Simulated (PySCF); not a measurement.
An EPR property job and its printed output. Input:

```
{"job": {"kind": "epr", "basis": "pcH-1"}, "charge": 1, "multiplicity": 2}
C      1.494939     0.531739     0.354927
C      0.144563     0.494999     0.265691
C     -0.576232    -0.615156    -0.358647
O     -1.927904    -0.612902    -0.403499
H      2.121254    -0.253911    -0.040957
H      1.999369     1.358142     0.831202
H     -0.441900     1.314349     0.669519
H     -0.248976    -1.595674     0.075879
H     -0.196590    -0.784278    -1.401122
H     -2.359640     0.167348    -0.015520
```

Computed, not measured: UKS B3LYP, pcH-1 on C H O, non-relativistic, mean-field spin-orbit, GIAO (PySCF 2.14.0). One conformer (not necessarily the lowest) at the GFN2-xTB geometry, without solvent, vibrations or thermal averaging. A GFN2-xTB geometry isn't a minimum of the functional, and hyperfine couplings can be far from their values at a DFT geometry, by a factor of two or more for some ions and for spin on atoms past the first row.

Output of the driver script. The program numbers atoms from 0.

```
UKS, coarse grid
  cycle   1  E = -192.71573147  |g| = 4.34e-01
  cycle   2  E = -192.34595156  |g| = 1.01e+00
  cycle   3  E = -192.77247054  |g| = 1.54e-01
  cycle   4  E = -192.78218147  |g| = 9.04e-02
  cycle   5  E = -192.78664634  |g| = 1.57e-02
  cycle   6  E = -192.78673588  |g| = 9.00e-03
  cycle   7  E = -192.78676414  |g| = 5.48e-03
  cycle   8  E = -192.78677918  |g| = 1.74e-03
  cycle   9  E = -192.78678076  |g| = 4.27e-04
UKS, final grid
  cycle   1  E = -192.78676370  |g| = 8.44e-04
  cycle   2  E = -192.78676123  |g| = 2.50e-03
  cycle   3  E = -192.78676403  |g| = 1.38e-04
  cycle   4  E = -192.78676404  |g| = 3.93e-05
  cycle   5  E = -192.78676404  |g| = 2.71e-05
E = -192.78676404 Eh   <S^2> = 0.7557 (exact 0.7500)
g shifts (ppm)      1          2          3
  rmc          -185       -185       -185
  gc              4         33         26
  oz_so           7       1922       4270
  total        -175       1770       4110
hyperfine (MHz)  atom isotope    a_iso     a_fc   dipolar eigenvalues
    0   13C      25.84      25.84    -32.74    -31.48     64.22
    1   13C      -4.30      -4.30    -14.16    -11.08     25.23
    2   13C     -35.35     -35.35    -14.14     -9.07     23.20
    3   17O     -22.26     -22.26    -86.28     42.38     43.90
    4    1H     -25.11     -25.11    -13.29     -3.83     17.11
    5    1H     -26.33     -26.33    -15.52     -3.13     18.64
    6    1H     -11.15     -11.15     -5.67     -4.03      9.70
    7    1H     319.56     319.56    -10.68     -5.86     16.54
    8    1H     336.82     336.82    -10.78     -5.96     16.74
    9    1H     -21.05     -21.05    -18.34     -7.89     26.23
```

|g| in the SCF lines is the orbital gradient. In the g block, columns 1 to 3 are the principal axes in rising order; rmc is the relativistic mass correction, gc the gauge correction and oz_so the orbital-Zeeman/spin–orbit term. a_fc is the Fermi-contact part of a_iso, here all of it, since this run has no spin–orbit term in the hyperfine coupling.

Question: Is the state sound, as far as the log shows?

Answer: The SCF converged after 14 cycles in all, 9 of them on the coarse grid; no stability test was run. The unrestricted determinant has ⟨S²⟩ = 0.7557 (exact 0.7500), so spin contamination is small.

Question: What are the principal g values and g_iso?

Answer: Adding the total shifts to 2.002319 gives 2.00214, 2.00409, 2.00643; their mean shift is 1902 ppm, so g_iso = 2.00422.

Question: Which couplings shape the isotropic spectrum at natural abundance (0.05 mT or more)? Keep the log's numbering.

Answer: atoms 7, 8 (1H, I = 1/2): mean 328.2 MHz = 11.70 mT in magnitude, a 1:2:1 triplet; atom 5 (1H, I = 1/2): -26.3 MHz = 0.94 mT in magnitude, a 1:1 doublet; atom 4 (1H, I = 1/2): -25.1 MHz = 0.90 mT in magnitude, a 1:1 doublet; atom 9 (1H, I = 1/2): -21.0 MHz = 0.75 mT in magnitude, a 1:1 doublet; atom 6 (1H, I = 1/2): -11.2 MHz = 0.40 mT in magnitude, a 1:1 doublet. Together 48 lines to first order. Means are taken over nuclei equivalent by connectivity, which assumes that they swap fast. H5 and H6 aren't averaged: C1 is flat or nearly so (angle sum 360°), and its turn about the short C1–C2 bond (1.35 Å) is taken as slow.

Question: What are the principal values of the full tensor of atom 0 (13C)?

Answer: a_iso plus each dipolar eigenvalue: -6.90, -5.64, 90.07 MHz.

The species is `[CH2+][CH]CO` [radical] (charge +1). The run used 160 basis functions and 6 iterations of the response equations. C2, the radical centre as drawn in `[CH2+][CH]CO`, holds a spin population of +0.15 out of 1.

Hardware: one thread, Arm Neoverse V1 (aarch64), no GPU, shared host. Cost: 16 s (grids of density and orbitals included), 0.56 GiB resident at most.

Shape of the structure used: `[CH2+:1][CH:2][CH2:3][OH:4]`: C1–C2–C3–O4 179°, H–O4–C3–C2 1°.
Labels such as C1 count atoms from 1, the log's own numbers from 0.
